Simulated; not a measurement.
**Molecular dynamics of BH4NO**

The input (input.yaml):

```yaml
crystal:
  periodic: [false, false, false]
  atoms:
    - { symbol: B, position_ang: [0.095933, -0.195636, 0.149993] }
    - { symbol: "N", position_ang: [-0.025402, 0.042626, 1.526533] }
    - { symbol: H, position_ang: [-0.917749, 0.133248, 1.991203] }
    - { symbol: H, position_ang: [0.77727, 0.138379, 2.137825] }
    - { symbol: O, position_ang: [1.357971, -0.303862, -0.391942] }
    - { symbol: H, position_ang: [1.329091, -0.467121, -1.341335] }
    - { symbol: H, position_ang: [-0.905614, -0.299533, -0.522177] }
basis:
  gaussian: { orbitals: cc-pVDZ }
hamiltonian:
  xc: b3lyp
md:
  timestep: 1.0
  n_steps: 166
  ensemble: nve
  temperature: 300.0
  initial_velocities: maxwell_boltzmann
  seed: 354318
  masses: [{ species: H, mass: 2.014 }]
```

Launched with:

```bash
$ dft run input.yaml --threads 2 --pin off --max-ram 3072MiB --backend cpu --events-out ev --progress --plain --runs-dir out
```

It starts from a relaxed structure.

Output, in part (one step line in 6, the closing report, with atoms numbered from 0):

```
md step     0: t =     0.00 fs  T =   300.0 K  F+E_penalty+E_count = -4281.31282105 eV  E_kin = 0.193890 eV  conserved = -4281.11893106 eV  (22 SCF iters)
md step     6: t =     6.00 fs  T =   220.8 K  F+E_penalty+E_count = -4281.26086148 eV  E_kin = 0.142735 eV  conserved = -4281.11812683 eV  (23 SCF iters)
md step    12: t =    12.00 fs  T =   164.3 K  F+E_penalty+E_count = -4281.22476081 eV  E_kin = 0.106193 eV  conserved = -4281.11856805 eV  (23 SCF iters)
md step    18: t =    18.00 fs  T =   163.0 K  F+E_penalty+E_count = -4281.22339648 eV  E_kin = 0.105338 eV  conserved = -4281.11805844 eV  (23 SCF iters)
md step    24: t =    24.00 fs  T =   177.4 K  F+E_penalty+E_count = -4281.23328841 eV  E_kin = 0.114662 eV  conserved = -4281.11862600 eV  (23 SCF iters)
md step    30: t =    30.00 fs  T =   170.0 K  F+E_penalty+E_count = -4281.22752641 eV  E_kin = 0.109839 eV  conserved = -4281.11768731 eV  (24 SCF iters)
md step    36: t =    36.00 fs  T =   232.8 K  F+E_penalty+E_count = -4281.26878057 eV  E_kin = 0.150451 eV  conserved = -4281.11832943 eV  (24 SCF iters)
md step    42: t =    42.00 fs  T =   242.4 K  F+E_penalty+E_count = -4281.27443614 eV  E_kin = 0.156643 eV  conserved = -4281.11779339 eV  (24 SCF iters)
md step    48: t =    48.00 fs  T =   171.7 K  F+E_penalty+E_count = -4281.22898083 eV  E_kin = 0.110990 eV  conserved = -4281.11799058 eV  (23 SCF iters)
md step    54: t =    54.00 fs  T =   167.3 K  F+E_penalty+E_count = -4281.22585231 eV  E_kin = 0.108098 eV  conserved = -4281.11775386 eV  (23 SCF iters)
md step    60: t =    60.00 fs  T =   185.9 K  F+E_penalty+E_count = -4281.23801498 eV  E_kin = 0.120151 eV  conserved = -4281.11786430 eV  (22 SCF iters)
md step    66: t =    66.00 fs  T =   178.9 K  F+E_penalty+E_count = -4281.23317093 eV  E_kin = 0.115646 eV  conserved = -4281.11752533 eV  (23 SCF iters)
md step    72: t =    72.00 fs  T =   185.1 K  F+E_penalty+E_count = -4281.23695373 eV  E_kin = 0.119616 eV  conserved = -4281.11733816 eV  (23 SCF iters)
md step    78: t =    78.00 fs  T =   200.9 K  F+E_penalty+E_count = -4281.24731263 eV  E_kin = 0.129823 eV  conserved = -4281.11748968 eV  (23 SCF iters)
md step    84: t =    84.00 fs  T =   154.9 K  F+E_penalty+E_count = -4281.21725269 eV  E_kin = 0.100141 eV  conserved = -4281.11711198 eV  (23 SCF iters)
md step    90: t =    90.00 fs  T =   122.1 K  F+E_penalty+E_count = -4281.19578072 eV  E_kin = 0.078925 eV  conserved = -4281.11685527 eV  (23 SCF iters)
md step    96: t =    96.00 fs  T =   184.6 K  F+E_penalty+E_count = -4281.23608242 eV  E_kin = 0.119305 eV  conserved = -4281.11677730 eV  (24 SCF iters)
md step   102: t =   102.00 fs  T =   188.2 K  F+E_penalty+E_count = -4281.23816570 eV  E_kin = 0.121617 eV  conserved = -4281.11654849 eV  (23 SCF iters)
md step   108: t =   108.00 fs  T =   155.4 K  F+E_penalty+E_count = -4281.21665502 eV  E_kin = 0.100455 eV  conserved = -4281.11620012 eV  (23 SCF iters)
md step   114: t =   114.00 fs  T =   168.2 K  F+E_penalty+E_count = -4281.22478473 eV  E_kin = 0.108721 eV  conserved = -4281.11606370 eV  (23 SCF iters)
md step   120: t =   120.00 fs  T =   138.3 K  F+E_penalty+E_count = -4281.20539891 eV  E_kin = 0.089373 eV  conserved = -4281.11602631 eV  (24 SCF iters)
md step   126: t =   126.00 fs  T =    98.3 K  F+E_penalty+E_count = -4281.17903911 eV  E_kin = 0.063536 eV  conserved = -4281.11550342 eV  (23 SCF iters)
md step   132: t =   132.00 fs  T =   110.3 K  F+E_penalty+E_count = -4281.18697091 eV  E_kin = 0.071314 eV  conserved = -4281.11565644 eV  (25 SCF iters)
md step   138: t =   138.00 fs  T =   175.6 K  F+E_penalty+E_count = -4281.22888426 eV  E_kin = 0.113471 eV  conserved = -4281.11541298 eV  (23 SCF iters)
md step   144: t =   144.00 fs  T =   145.0 K  F+E_penalty+E_count = -4281.20906054 eV  E_kin = 0.093693 eV  conserved = -4281.11536801 eV  (24 SCF iters)
md step   150: t =   150.00 fs  T =   142.0 K  F+E_penalty+E_count = -4281.20657249 eV  E_kin = 0.091782 eV  conserved = -4281.11479029 eV  (23 SCF iters)
md step   156: t =   156.00 fs  T =   124.4 K  F+E_penalty+E_count = -4281.19573848 eV  E_kin = 0.080394 eV  conserved = -4281.11534452 eV  (23 SCF iters)
md step   162: t =   162.00 fs  T =    75.1 K  F+E_penalty+E_count = -4281.16303020 eV  E_kin = 0.048506 eV  conserved = -4281.11452372 eV  (25 SCF iters)
md step   166: t =   166.00 fs  T =    94.5 K  F+E_penalty+E_count = -4281.17579408 eV  E_kin = 0.061066 eV  conserved = -4281.11472827 eV  (23 SCF iters)
Total energy: -4281.17600032 eV, -157.3303161265 hartree
Atom 0 at     0.078459    -0.222640     0.146992 Å, force     0.083202     0.225868    -0.310551 eV/Å
Atom 1 at    -0.031315     0.057479     1.501596 Å, force     2.781389    -0.493788     0.249053 eV/Å
Atom 2 at    -0.858848     0.214130     1.983863 Å, force    -1.796821     0.164694     1.013048 eV/Å
Atom 3 at     0.819171     0.002698     2.096348 Å, force    -0.881810     0.281628    -0.474651 eV/Å
Atom 4 at     1.368351    -0.310505    -0.368705 Å, force    -0.637109    -0.017175    -0.777563 eV/Å
Atom 5 at     1.345396    -0.294864    -1.345601 Å, force     0.091538    -0.192742     0.590364 eV/Å
Atom 6 at    -0.970266    -0.322577    -0.464147 Å, force     0.359611     0.031514    -0.289701 eV/Å
Dipole moment:    -0.086623     0.041925     0.069809 e Å
```

The run went to its last step. The conserved energy stayed within 0.79 meV per atom of its start (net change 0.6 meV per atom), so the integration is sound. Over the second half the temperature averaged 0.49 of the 300 K drawn at the start: a run that starts near a minimum puts about half its kinetic energy into the potential. A run of 0.17 ps of so small a system gives no equilibrium averages.

The same pairs are bonded in the first frame and the last. Pairs count as bonded within 1.25 times the sum of covalent radii (0.12 Å more for H–H).

Last frame:

```xyz
7
Properties=species:S:1:pos:R:3
B 0.079 -0.223 0.147
N -0.031 0.058 1.502
H -0.859 0.214 1.984
H 0.819 0.003 2.096
O 1.368 -0.310 -0.369
H 1.345 -0.295 -1.346
H -0.970 -0.323 -0.464
```

Time of the run: 94 s on 2 threads of AMD EPYC 7B13 (Zen 3), with other jobs on the host, peak memory 0.12 GiB.
